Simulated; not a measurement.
Energy of simple cubic Ti (space group No. 221, a hypothetical model structure) less that of omega Ti, by level of theory

No measured value is used here.

```tsv
level (code)	value (meV/atom)
PBE	842
PBEsol	855
PBE-D3(BJ)	…
r²SCAN	930
```

Some entries are withheld; supply them.


- PBE-D3(BJ), value (meV/atom): 881

Each level is taken at its own relaxed cell. The program's density-functional and Hartree–Fock values are scalar-relativistic unless marked +SOC, with PAW data made under PBE.

A model structure was made by putting elements into a prototype or built by hand; it is no filed structure, need not be a known phase, and can be a saddle point held by its symmetry.
